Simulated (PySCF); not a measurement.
# doublet PN+ at 6 levels

Wanted: a comparison of 6 runs (UHF/STO-3G, UB2PLYP/aug-cc-pVTZ, UPBE0/aug-cc-pVTZ, UTPSS/aug-cc-pVTZ, USCS-MP2/aug-cc-pVTZ, UCCSD(T)/aug-cc-pVTZ) of doublet PN+. 

The results are computed with PySCF 2.14.0.

4 further runs of the same task are left out: 4 set aside as unsound or not needed. Runs told in other sessions of the task aren't counted.

### 1 The molecule

The species is PN+ (2 atoms), meant as a doublet with charge +1. As SMILES of the parent species, `N#P`. The bond length is the one measured for the parent species. That shape belongs to the parent species and isn't relaxed for this state.

Bond lengths: N1–P2 1.491 Å.

### 2 The energy at UHF/STO-3G (run 1)

job.py reads:

```python
from pyscf import gto

system = gto.M(
    atom='N 0.000000 0.000000 0.000000; P 0.000000 0.000000 1.490866',
    spin=1,
    max_memory=1860,
    charge=1,
    basis='sto-3g',
    verbose=3,
)

mf = system.UHF()
mf.conv_tol = 1e-10
mf.kernel()
if not mf.converged:
    mf = mf.newton().run(mf.mo_coeff, mf.mo_occ)

etot = mf.e_tot
print('E(%s) = %.9f' % ('HF', etot))
```

The run is started by

```bash
OMP_NUM_THREADS=1 python job.py
```

What it wrote:

```text
converged SCF energy = -390.29592386001  <S^2> = 0.89757337  2S+1 = 2.142497
E(HF) = -390.295923860
```

Wall time 0.66 s (1 thread of Arm Neoverse V2, shared host); peak memory 0.12 GiB.

### 3 A single-point energy at UB2PLYP/aug-cc-pVTZ (run 2)

calc.py reads:

```python
from pyscf import gto, dft, mp

mol = gto.M(
    atom='''
N        0.000000       0.000000       0.000000
P        0.000000       0.000000       1.490866
''',
    max_memory=1860,
    charge=1,
    spin=1,
    verbose=3,
    basis='aug-cc-pvtz',
)

ks = dft.UKS(mol, xc='0.53*HF + 0.47*B88, 0.73*LYP')
ks.grids.level = 5
ks.conv_tol = 1e-10
ks.kernel()
if not ks.converged:
    ks = ks.newton().run(ks.mo_coeff, ks.mo_occ)

pt = mp.MP2(ks, frozen=6).run()
etot = ks.e_tot + 0.27 * pt.e_corr
print('PT2 part  %.8f' % (0.27 * pt.e_corr))
print('Final energy', etot)
```

The run is started by

```bash
OMP_NUM_THREADS=1 python calc.py
```

What it wrote:

```text
WARN: HOMO -0.331200808098009 >= LUMO -0.331200808098011

converged SCF energy = -395.408341969518  <S^2> = 0.92473087  2S+1 = 2.1677
E(UMP2) = -395.78358488899  E_corr = -0.375242919471239
E(SCS-UMP2) = -395.773924566284  E_corr = -0.365582596765277
PT2 part  -0.10131559
Final energy -395.5096575577757
```

Wall time 14 s (1 thread of Arm Neoverse V2, shared host); peak memory 0.46 GiB.

Runs 3 to 4 aren't shown in full; the table further down has their settings and results.

### 4 The energy at USCS-MP2/aug-cc-pVTZ (run 5)

input.xyz reads:

```xyz
2
NP
N      0.000000     0.000000     0.000000
P      0.000000     0.000000     1.490866
```

calc.py reads:

```python
from pyscf import gto, scf, mp

mol = gto.Mole()
mol.atom = 'input.xyz'
mol.spin = 1
mol.verbose = 3
mol.charge = 1
mol.basis = 'aug-cc-pvtz'
mol.max_memory = 1860
mol.build()

hf = scf.UHF(mol)
hf.conv_tol = 1e-10
hf.kernel()
if not hf.converged:
    hf = hf.newton().run(hf.mo_coeff, hf.mo_occ)

pt = mp.MP2(hf, frozen=6).run()
energy = hf.e_tot + 1.2 * pt.e_corr_os + pt.e_corr_ss / 3
print('Final energy', energy)
```

The run is started by

```bash
OMP_NUM_THREADS=1 python calc.py
```

What it wrote:

```text
SCF not converged.
SCF energy = -394.768091276253 after 50 cycles  <S^2> = 1.1242797  2S+1 = 2.3445935
converged SCF energy = -394.805558326197  <S^2> = 1.4747852  2S+1 = 2.6266216
E(UMP2) = -395.04560742496  E_corr = -0.240049098762962
E(SCS-UMP2) = -395.03687767715  E_corr = -0.231319350953109
Final energy -395.0368776771498
```

It took 11 s on 1 thread of Arm Neoverse V2, shared host; peak memory 0.21 GiB.

### 5 The energy at UCCSD(T)/aug-cc-pVTZ (run 6)

run.py reads:

```python
from pyscf import gto, cc

mol = gto.Mole()
mol.atom = '''
N    0.000000   0.000000   0.000000
P    0.000000   0.000000   1.490866
'''
mol.verbose = 3
mol.spin = 1
mol.max_memory = 1860
mol.basis = 'aug-cc-pvtz'
mol.charge = 1
mol.build()

mf = mol.UHF()
mf.conv_tol = 1e-10
mf.kernel()
if not mf.converged:
    mf = mf.newton().run(mf.mo_coeff, mf.mo_occ)

mycc = cc.CCSD(mf, frozen=6)
mycc.kernel()
e_t = mycc.ccsd_t()
energy = mycc.e_tot + e_t
print(f'total energy: {energy:.8f} hartree')
```

The run is started by

```bash
OMP_NUM_THREADS=1 python run.py
```

What it wrote:

```text
SCF not converged.
SCF energy = -394.768091276253 after 50 cycles  <S^2> = 1.1242797  2S+1 = 2.3445935
converged SCF energy = -394.805558326197  <S^2> = 1.4747852  2S+1 = 2.6266216
E(UCCSD) = -395.0978028765169  E_corr = -0.292244550320194
UCCSD(T) correction = -0.0187888382291401
total energy: -395.11659171 hartree
```

Wall time 69 s (1 thread of Arm Neoverse V2, shared host); peak memory 3.1 GiB.

### 6 Overview of the runs

```
run                 level  frozen core orbitals  integration grid  energy (Eh)  HOMO energy (eV)  LUMO energy (eV)   ⟨S²⟩  wall time
  1            UHF/STO-3G                     –                 –  -390.295924            -19.51             -6.72  0.898     0.66 s
  2   UB2PLYP/aug-cc-pVTZ                     6                 5  -395.509658            -18.69            -12.07  0.925       14 s
  3     UPBE0/aug-cc-pVTZ                     –                 5  -395.466156            -17.90            -14.20  0.800       12 s
  4     UTPSS/aug-cc-pVTZ                     –                 5  -395.699621            -16.80            -15.47  0.772       28 s
  5  USCS-MP2/aug-cc-pVTZ                     6                 –  -395.036878            -20.13             -8.20  1.475       11 s
  6  UCCSD(T)/aug-cc-pVTZ                     6                 –  -395.116592            -20.13             -8.20  1.475       69 s
```

### 7 What came out

```
                                                         quantity          value
                                              run 6: total energy  -395.11659 Eh
run 6: HOMO energy (Hartree–Fock orbitals) (highest over α and β)      -20.13 eV
 run 6: LUMO energy (Hartree–Fock orbitals) (lowest over α and β)       -8.20 eV
               run 6: correlation energy (6 core orbitals frozen)     -311.0 mEh
                                            run 6: (T) correction     -18.79 mEh
                         run 6: ⟨S²⟩ of the reference determinant          1.475
                                             run 6: T1 diagnostic          0.096
```

What this shows: Totals of different functionals can't be ranked against each other. In run 1 the basis is minimal, so the values are rough. Spin contamination of the reference: run 5 ⟨S²⟩ = 1.47, run 6 ⟨S²⟩ = 1.47, run 2 ⟨S²⟩ = 0.92, run 1 ⟨S²⟩ = 0.90. Where it is this large, the reference is a mixture of spin states, and values that rest on it are in doubt. All runs together took 2.2 min, the longest 69 s.
